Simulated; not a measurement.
One change: `C/C=C1\CS1` becomes `C=C1CS1`.

PBE0-D4/def2-TZVP geometries, multiplicity 1.

```tsv
property	`C/C=C1\CS1`
HOMO energy (PBE/def2-TZVPP) / eV	-5.14
size of the dipole moment (ωB97M-V/def2-TZVPP) / D	1.64
size of the dipole moment (B3LYP/def2-TZVPP) / D	1.62
HOMO energy (PBE0/def2-TZVPP) / eV	-6.22
HOMO–LUMO gap (PBE0/def2-TZVPP) / eV	6.15
ideal-gas entropy at 298 K and 1 bar (rigid rotor, harmonic PBE0-D4/def2-TZVP) / J/(mol·K)	316
```

(1) What does the change do to each property? (An estimate is asked.)

Results:

(1) The program gave:
```json
{"property": "HOMO energy (PBE/def2-TZVPP) / eV", "`C=C1CS1`": "-5.44", "shift": "-0.30"}
{"property": "size of the dipole moment (ωB97M-V/def2-TZVPP) / D", "`C=C1CS1`": "1.33", "shift": "-0.31"}
{"property": "size of the dipole moment (B3LYP/def2-TZVPP) / D", "`C=C1CS1`": "1.32", "shift": "-0.30"}
{"property": "HOMO energy (PBE0/def2-TZVPP) / eV", "`C=C1CS1`": "-6.53", "shift": "-0.31"}
{"property": "HOMO–LUMO gap (PBE0/def2-TZVPP) / eV", "`C=C1CS1`": "6.36", "shift": "0.21"}
{"property": "ideal-gas entropy at 298 K and 1 bar (rigid rotor, harmonic PBE0-D4/def2-TZVP) / J/(mol·K)", "`C=C1CS1`": "282", "shift": "-34"}
```

With PBE0 the HOMO falls by 0.31 eV and the LUMO falls by 0.10 eV, so the gap widens by about 0.21 eV. PBE moves the HOMO by -0.30 eV and ωB97M-V by -0.32 eV. The zero-point energy changes by -74.3 kJ/mol with -9 modes. Dipoles are sizes alone; their direction can turn.

Positive LUMOs are unbound, so they and the gaps depend on the basis.

B3LYP here is the variant with VWN-RPA as its local correlation; programs differ in this.

Wall times of runs on species here (8 to 11 atoms): PBE0-D4/def2-TZVPP single point (2 runs), 2.2 to 4.6 s each; B97M-V/def2-TZVPP single point (2 runs), 8 to 11 s each; wB97M-V/def2-TZVPP single point (2 runs), 9 to 14 s each; PBE0-D4/def2-TZVP relaxation (2 runs), 22 to 25 s each; PBE0-D4/def2-TZVP vibrational analysis (2 runs), 87 s to 2.4 min each. They ran on 2 to 4 threads of Arm Neoverse V1 or Arm Neoverse V2. The hosts were shared, and the program was a development build.
